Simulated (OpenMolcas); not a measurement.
# [C2H3O2]+ (SMILES COC#[O+]) at TM/6-311++G(d,p) (Cholesky decomposition)

Aim: the electrostatic solvation energy at fixed shape (PCM, benzene) of [C2H3O2]+ at TM/6-311++G** (Cholesky decomposition), from 2 runs. 

The results are computed with OpenMolcas 26.06.

## 1. The structure to begin with

[C2H3O2]+ has 7 atoms, charge +1, and is taken as a singlet. As SMILES, `COC#[O+]`. Geometry: relaxed at GFN2-xTB.

Bond lengths: C1–O2 1.448 Å, O2–C3 1.179 Å, C3–O4 1.123 Å, C1–H5 1.093 Å, C1–H6 1.093 Å, C1–H7 1.091 Å. Angles: C1–O2–C3 142.3°, O2–C3–O4 173.0°, O2–C1–H5 107.1°, O2–C1–H6 107.2°, O2–C1–H7 110.7°, H5–C1–H6 109.7°, H5–C1–H7 111.0°, H6–C1–H7 111.0°.

## 2. The energy at TM/6-311++G(d,p) (Cholesky decomposition)

File mol.input:

```
* C2H3O2 Kohn-Sham DFT

&GATEWAY
  BASLIB=$CurrDir
  COORD
  7
  bohr
  C     -0.88159503     1.32432007    -0.70598278
  O     -0.23544098    -0.87930846     0.78145844
  C      1.44632079    -2.26939100     1.23402895
  O      2.88304176    -3.71563620     1.82405814
  H     -2.49521327     0.80797130    -1.88694823
  H     -1.43524699     2.81230932     0.61484129
  H      0.71813372     1.91973498    -1.86145582
  BASIS=6-311ppGss
  GROUP=NoSym

&SEWARD
  LOW

&SCF
  CHARGE=1
  KSDFT=2
  1.0 MGGA_X_TM
  1.0 MGGA_C_TM
  PRORBITALS=0
```

The basis set 6-311++G** is read from a file made from the Basis Set Exchange's data (not shown).

The run is started by

```
$ export MOLCAS_MEM=1860
$ pymolcas mol.input > mol.log
```

The program printed:

```text
--- Start Module: gateway ---

                                              &GATEWAY

                       available to each process: 1.9 GB of memory, 1 thread

 Basis Set     1 Label: C.6-311PPGSS
 Basis set is read from library:.
 basistype.tbl is not found

 Basis Set     2 Label: O.6-311PPGSS
 Basis set is read from library:.
 basistype.tbl is not found

 Basis Set     3 Label: C.6-311PPGSS
 Basis set is read from library:.
 basistype.tbl is not found

 Basis Set     4 Label: O.6-311PPGSS
 Basis set is read from library:.
 basistype.tbl is not found

 Basis Set     5 Label: H.6-311PPGSS
 Basis set is read from library:.
 basistype.tbl is not found

++    Symmetry information:
      ---------------------

                    Character Table for C1

                             E
                    a        1  x, y, xy, Rz, z, xz, Ry, yz, Rx, I
--

[... 195 lines left out ...]
      Nuclear repulsion energy =  113.24782018
[... 69 lines left out ...]
++ Convergence information
                                   [...]      iterations: Energy and convergence statistics
[... 22 lines left out ...]
       Convergence after  23 Iterations
[... 3 lines left out ...]
 *                                             SCF/KS-DFT Program, Final results                                             *
 *                                                       Final Results                                                       *
[... 28 lines left out ...]
      Total            charge=    1.000000
--

++    Molecular properties:
      ---------------------

      Charge (e):
                      =    1.0000
      Dipole Moment (debye):
      Origin of the operator (angstrom)=    0.4115   -0.7107    0.4022
                   X= -1.3695E+00               Y=  2.6203E+00               Z= -1.5388E+00           Total=  3.3331E+00
      Center of Charge (angstrom)
                     X=    0.12634594               Y=   -0.16512931               Z=    0.08183252
      Quadrupole Moment (debye*angstrom):
      Origin of the operator (angstrom)=    0.4115   -0.7107    0.4022
                  XX= -1.7084E+01              XY= -3.5100E+00              XZ=  2.0220E+00              YY= -1.3215E+01
                  YZ= -3.2280E+00              ZZ= -1.7251E+01
      In traceless form (debye*angstrom)
                  XX= -1.8504E+00              XY= -5.2650E+00              XZ=  3.0329E+00              YY=  3.9518E+00
                  YZ= -4.8420E+00              ZZ= -2.1014E+00
--

--- Stop Module: scf /rc=_RC_ALL_IS_WELL_ ---
--- Module scf spent 17 seconds ---

.##################.
.# Happy landing! #.
.##################.

    Timing: Wall=19.66 User=18.26 System=1.39
```

Run time: 20 s. Hardware: 1 thread of Arm Neoverse V1, shared host; peak memory 0.24 GiB.

## 3. The energy at TM/6-311++G(d,p) (Cholesky decomposition, PCM benzene)

File mol.inp:

```
&GATEWAY
  BasLib
  $CurrDir
  Coord
  7
  bohr
  C     -0.88159503     1.32432007    -0.70598278
  O     -0.23544098    -0.87930846     0.78145844
  C      1.44632079    -2.26939100     1.23402895
  O      2.88304176    -3.71563620     1.82405814
  H     -2.49521327     0.80797130    -1.88694823
  H     -1.43524699     2.81230932     0.61484129
  H      0.71813372     1.91973498    -1.86145582
  Basis
  6-311ppGss
  Group
  NoSym
  RF-Input
  PCM-Model
  Solvent=benzene
  End of RF-Input

&SEWARD
  Low

&SCF
  Charge
  1
  KSDFT
  2
  1.0 MGGA_X_TM
  1.0 MGGA_C_TM
  PrOrbitals
  0
```

The basis set 6-311++G** is read from a file made from the Basis Set Exchange's data (not shown).

The run is started by

```
$ export MOLCAS_MEM=1860
$ pymolcas mol.inp > mol.log
```

The program printed:

```text
--- Start Module: gateway ---

                                              &GATEWAY

                       available to each process: 1.9 GB of memory, 1 thread

 Basis Set     1 Label: C.6-311PPGSS
 Basis set is read from library:.
 basistype.tbl is not found

 Basis Set     2 Label: O.6-311PPGSS
 Basis set is read from library:.
 basistype.tbl is not found

 Basis Set     3 Label: C.6-311PPGSS
 Basis set is read from library:.
 basistype.tbl is not found

 Basis Set     4 Label: O.6-311PPGSS
 Basis set is read from library:.
 basistype.tbl is not found

 Basis Set     5 Label: H.6-311PPGSS
 Basis set is read from library:.
 basistype.tbl is not found

++    Symmetry information:
      ---------------------

                    Character Table for C1

                             E
                    a        1  x, y, xy, Rz, z, xz, Ry, yz, Rx, I
--

[... 196 lines left out ...]
      Nuclear repulsion energy =  113.24782018
[... 76 lines left out ...]
++ Convergence information
                                   [...]      iterations: Energy and convergence statistics
[... 23 lines left out ...]
       Convergence after  24 Iterations
[... 3 lines left out ...]
 *                                             SCF/KS-DFT Program, Final results                                             *
 *                                                       Final Results                                                       *
[... 28 lines left out ...]
      Total            charge=    1.000000
--

++    Molecular properties:
      ---------------------

      Charge (e):
                      =    1.0000
      Dipole Moment (debye):
      Origin of the operator (angstrom)=    0.4115   -0.7107    0.4022
                   X= -1.4473E+00               Y=  2.7201E+00               Z= -1.5875E+00           Total=  3.4661E+00
      Center of Charge (angstrom)
                     X=    0.11016142               Y=   -0.14435056               Z=    0.07169044
      Quadrupole Moment (debye*angstrom):
      Origin of the operator (angstrom)=    0.4115   -0.7107    0.4022
                  XX= -1.7274E+01              XY= -3.2835E+00              XZ=  1.9131E+00              YY= -1.3463E+01
                  YZ= -3.1254E+00              ZZ= -1.7297E+01
      In traceless form (debye*angstrom)
                  XX= -1.8935E+00              XY= -4.9253E+00              XZ=  2.8696E+00              YY=  3.8224E+00
                  YZ= -4.6881E+00              ZZ= -1.9288E+00
--

--- Stop Module: scf /rc=_RC_ALL_IS_WELL_ ---
--- Module scf spent 24 seconds ---

.##################.
.# Happy landing! #.
.##################.

    Timing: Wall=27.39 User=25.80 System=1.58
```

It took 28 s on 1 thread of Arm Neoverse V1, shared host; peak memory 0.24 GiB.

## 4. Summary of results

Level: TM/6-311++G** (Cholesky decomposition).

```
                                        quantity          value
                         gas phase: total energy  -228.09823 Eh
                          gas phase: HOMO energy      -15.66 eV
                          gas phase: LUMO energy       -8.15 eV
                        gas phase: HOMO–LUMO gap        7.51 eV
                      PCM, benzene: total energy  -228.15240 Eh
                       PCM, benzene: HOMO energy      -12.82 eV
                       PCM, benzene: LUMO energy       -5.32 eV
                     PCM, benzene: HOMO–LUMO gap        7.50 eV
energy change from gas to solvent at fixed shape      -1.474 eV
```

**Reading.** The solvent model (PCM, benzene) lowers the energy by 1.47 eV (−34 kcal/mol) at the same shape. It holds the electrostatic part alone, without cavity or dispersion terms.
